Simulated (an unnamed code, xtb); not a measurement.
Relative energy of two isomers of CH2F2N2

Structure I: `[H]/N=N\C(F)F`, a singlet. Structure II: `[H]/N=N/C(F)F`, a singlet. Both are isolated molecules in the gas phase, relaxed with B3LYP-D3(BJ)/def2-SVP; the shapes shown needn't be the lowest conformers.

I (Å):

```xyz
7

C     0.0301    1.1616    1.0030
F    -0.1444   -0.0125    1.6236
F     1.3515    1.4717    1.0403
N    -0.2792    3.1835    2.1141
N    -0.8076    2.1544    1.6917
H     0.7502    3.1968    1.9121
H    -0.2925    1.0920   -0.0502
```

II (Å):

```xyz
7

C     0.4304    0.6369   -0.5485
F     0.1618    0.4934    0.7588
F    -0.5098    1.4301   -1.0951
N     0.4809   -1.6243   -0.5879
N     0.4152   -0.6186   -1.3001
H     0.4715   -2.4404   -1.2294
H     1.4268    1.1004   -0.6734
```

Energies in hartree; the thermal terms are from B3LYP-D3(BJ)/def2-SVP harmonic frequencies (ideal gas, rigid rotor, one conformer each, 298.15 K, 1 atm) and include the zero-point energy:

```
                              I           II
E, CCSD(T)/def2-SVP  −347.329119  −347.333792
    E, MP2/def2-SVP  −347.280376  −347.285593
  E, MP2/def2-TZVPP  −347.941836  −347.945694
  zero-point energy     0.042484     0.042639
       H(298 K) − E     0.047979     0.048227
       G(298 K) − E     0.014629     0.014562
```

**Question.** Correct the CCSD(T) difference for the basis set by the MP2 change, then work out ΔE, ΔE₀, ΔH and ΔG for I → II in kcal/mol (1 Eh = 627.51 kcal/mol) and the equilibrium ratio [II]/[I].

**Answer.** 1. Differences II − I: CCSD(T) −0.004673, MP2 in the small set −0.005217, MP2 in the large set −0.003858 Eh.
2. ΔE = −0.004673 + (−0.003858 − (−0.005217)) = −0.003314 Eh = −2.08 kcal/mol.
3. ΔE₀ = ΔE + ΔZPE = −0.003314 + (+0.000155) Eh = −1.98 kcal/mol.
4. ΔH = ΔE + (+0.000248) Eh = −1.92 kcal/mol.
5. ΔG = ΔE + (−0.000067) Eh = −2.12 kcal/mol, so ΔS = (ΔH − ΔG)/T = +2.8 J/(mol K).
6. kT = 0.9442 mEh, so K = [II]/[I] = exp(−ΔG/kT) = exp(+3.58) ≈ 36.

Structure II is favoured at this temperature. An error of 1 kcal/mol in ΔG would change K by a factor of 5.4. GFN2-xTB gave ΔE the other sign. Mirror images and further conformers aren't counted.

As drawn, both hold the same kinds of bond in the same numbers.

Other levels gave ΔE = +5.5 (GFN2-xTB); −6.5 (HF/STO-3G, GFN2-xTB geometries); −3.8 (r2SCAN-D4/def2-SVP, GFN2-xTB geometries); −2.3 (B3LYP-D3(BJ)/def2-SVP); −4.8 (HF/def2-SVP); −3.3 (MP2/def2-SVP); −2.9 (CCSD(T)/def2-SVP) kcal/mol. The correlated steps freeze 5 core orbitals. Programs: unnamed code, xtb 6.7.1.

Wall time of the runs with 7 atoms in the input: unnamed code (12 runs), 0.64 s to 3.3 min each. They ran on one thread of AMD EPYC (Zen 3). The times give a sense of scale. The hosts were shared, and the unnamed code was a development build.
